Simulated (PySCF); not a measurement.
trifluoromethane (CHF3), SMILES FC(F)F.

Geometry optimised at B3LYP-D3(BJ)/def2-TZVP.

Two levels are set side by side: TDA-PBE/def2-SVPD (PySCF) and TDA-LC-ωPBE/def2-SVPD (PySCF). Vertical, same geometry. The lowest singlet is HOMO→LUMO 99 % with PBE and HOMO→LUMO 90 % with the other functional; states are paired by order. Differences are taken from unrounded values.

```tsv
quantity	TDA-PBE
lowest singlet excitation (eV)	9.96
lowest triplet excitation (TDA) (eV)	9.54
first bright state (f over 0.05) (eV)	11.11
its oscillator strength	0.19
```

**Question.** These are the TDA-PBE values. What does TDA-LC-ωPBE give? (Estimate from the structure and the level; the computed values follow.)

**Answer.** 
```
quantity                               TDA-LC-ωPBE  TDA-PBE minus TDA-LC-ωPBE
-------------------------------------  -----------  -------------------------
lowest singlet excitation (eV)               11.47                      -1.50
lowest triplet excitation (TDA) (eV)         10.79                      -1.26
first bright state (f over 0.05) (eV)        12.89                      -1.78
its oscillator strength                       0.30                      -0.11
```

A lower first singlet is the usual sign of a functional without exact exchange. Differences between two approximate levels are no errors against the true value.

Rough cost on one machine, each run with all the roots and properties that it gave: TDA-LC-ωPBE against TDA-PBE within a factor of 2.
